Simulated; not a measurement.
Compare A (`CC(C)(C)N`) with its isomer B (`CCCNC`).

Isolated molecules relaxed with PBE0-D4/def2-TZVP; ΔE leaves out vibrations. CCSD(T)/CBS is the MP2 limit (def2-TZVPP, def2-QZVPP) plus CCSD(T) − MP2 in def2-TZVPP, frozen cores. Functionals use def2-TZVPP. B3LYP here is the variant with VWN-RPA as its local correlation; programs differ in this. Each species was taken in one conformer, which may not be the lowest.

A:

Z-matrix (Å, degrees):
```
C
C 1 1.523
H 1 1.092 2 111.0
H 1 1.092 2 110.3 3 -120.7
H 1 1.094 2 110.8 3 119.7
C 2 1.523 1 110.0 3 61.6
C 2 1.530 1 109.8 3 -59.2
N 2 1.464 1 107.4 3 178.2
H 6 1.092 2 110.3 1 59.1
H 6 1.094 2 110.8 1 178.8
H 6 1.092 2 111.0 1 -61.6
H 7 1.094 2 110.6 1 -179.3
H 7 1.094 2 111.7 1 60.5
H 7 1.094 2 110.6 1 -59.7
H 8 1.014 2 110.0 1 179.4
H 8 1.014 2 110.0 1 62.3
```

B:

```xyz
16

C    -0.6415   -0.7723   -1.7118
C     0.6201   -0.2931   -1.0164
C     0.3893    0.9205   -0.1272
N    -0.5658    0.6643    0.9343
C    -0.0416   -0.1394    2.0154
H    -1.4144   -1.0191   -0.9821
H    -0.4479   -1.6562   -2.3237
H    -1.0457    0.0053   -2.3669
H     1.3836   -0.0292   -1.7557
H     1.0507   -1.1065   -0.4226
H     1.3631    1.2625    0.2684
H    -0.0091    1.7347   -0.7421
H    -0.9097    1.5414    1.2986
H     0.9121    0.2357    2.4255
H     0.1273   -1.1655    1.6793
H    -0.7704   -0.1830    2.8269
```

Which isomer does CCSD(T)/CBS put lower? Give the gap. (An estimate is asked.)

The program gave: A, by 55.6 kJ/mol.

Give E(B) − E(A) in kJ/mol with B3LYP-D4, CCSD/def2-TZVPP, MP2/def2-TZVPP, PBE0-D4, B2PLYP, CCSD(T)/def2-SVP, BLYP-D4. (Estimate.)

The program gave: B3LYP-D4 44.8, CCSD/def2-TZVPP 52.1, MP2/def2-TZVPP 58.4, PBE0-D4 47.2, B2PLYP 47.4, CCSD(T)/def2-SVP 49.0, BLYP-D4 44.0. None reverses the order clearly.

Does the order hold for the free energy at 298.15 K (harmonic terms from PBE0-D4)? (An estimate is asked.)

Computed: Yes: G(B) − G(A) = +55.5 kJ/mol, for one conformer each.

Largest T1 diagnostic: 0.009.

From BLYP to BHLYP (50 % exact exchange), in def2-TZVPP and without D4, E(B) − E(A) moves by +5.0 kJ/mol. At CCSD(T), def2-SVP lies −6.6 kJ/mol from the extrapolated value and def2-TZVPP −1.5 kJ/mol.

Wall-clock times of runs on species here (16 atoms): BLYP-D4/def2-TZVPP single point (2 runs), 1.9 to 3.2 s each; PBE0-D4/def2-TZVPP single point (2 runs), 3.2 to 6.5 s each; B3LYP-D4/def2-TZVPP single point (2 runs), 6 to 11 s each; PBE0-D4/def2-TZVP relaxation (2 runs), 18 to 34 s each; PBE0-D4/def2-TZVP vibrational analysis (2 runs), 2.6 to 5.1 min each; CCSD(T)/def2-TZVPP single point (2 runs), 5.9 to 10 min each. They ran on 4 threads of Intel Xeon Platinum 8581C (where recorded). Some hosts were shared, so the times are rough. The program was a development build.
